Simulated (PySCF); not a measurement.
Structure problem from calculated spectra and properties.

Formula: C4H8O.

| Property | Result |
| --- | --- |
| Dipole | 2.85 D [PBE0/pcSseg-1] |
| 13C NMR | chemical shifts (computed TMS as zero) by class: 211.7 (1 C), 39.4 (1 C), 32.1 (1 C), 9.5 (1 C) ppm [GIAO PBE0/pcSseg-1] |
| NMR, other nuclei | isotropic shieldings of nuclei other than C and H, by class: -332 (1 O) ppm [GIAO PBE0/pcSseg-1] |
| Rotational structure | rotational constants A, B, C: 9.426, 3.672, 2.791 GHz [GFN2-xTB] |
| 1H NMR | chemical shifts (computed TMS as zero) by class: 2.32 (2 H), 2.11 (3 H), 1.05 (3 H) ppm [GIAO PBE0/pcSseg-1] |

Electronic properties: PySCF, gas phase, density fitting. Levels stand in brackets. The structure is a single GFN2-xTB conformer in the gas phase; no vibrational or solvent corrections. Each NMR value is the plain mean over a class of atoms that symmetry, rotation or inversion makes alike.

Question: What is the compound? Reason from the data.

Answer: Numbering: `[CH3:1][CH2:2][C:3]([CH3:4])=[O:5]`. Its formula, C4H8O, gives 1 degree of unsaturation: 0 rings and 1 π bond in the structure found. 4 carbons fall into 4 classes; from least to most shielded: ketone carbonyl carbon [C3] (211.7 ppm), sp3 carbon next to a carbonyl [C2] (39.4 ppm), methyl carbon next to a carbonyl [C4] (32.1 ppm), methyl carbon [C1] (9.5 ppm). Hydrogen classes from least to most shielded: 2 H on an sp3 carbon next to a carbonyl, C2 (2.32 ppm), 3 H on a methyl carbon next to a carbonyl, C4 (2.11 ppm), 3 H on a methyl carbon, C1 (1.05 ppm, a mean of values up to 0.7 ppm apart in this geometry). The other shieldings belong to: -332 ppm, ketone oxygen [O5]. The optimised geometry has point group C1 and is an asymmetric top. Structure: `C(C(=O)C)C` (2-butanone). Computed isomers that give other values at the same levels: `C=COCC` (13C chemical shifts (computed TMS as zero) by class: 160.2 (1 C), 86.7 (1 C), 64.5 (1 C), 17.1 (1 C) ppm). The assignments are read from this structure; whether some other isomer fits the data as well wasn't checked.

The values belong to the conformer `[CH3:1][CH2:2][C:3]([CH3:4])=[O:5]`: C1–C2–C3–C4 169°.

Cost: of two timed runs behind this (PBE0/pcSseg-1 NMR shielding; inputs of 13 atoms), the shorter took 7.1 s of wall time and the longer 7.7 s, on one thread (processor not recorded).
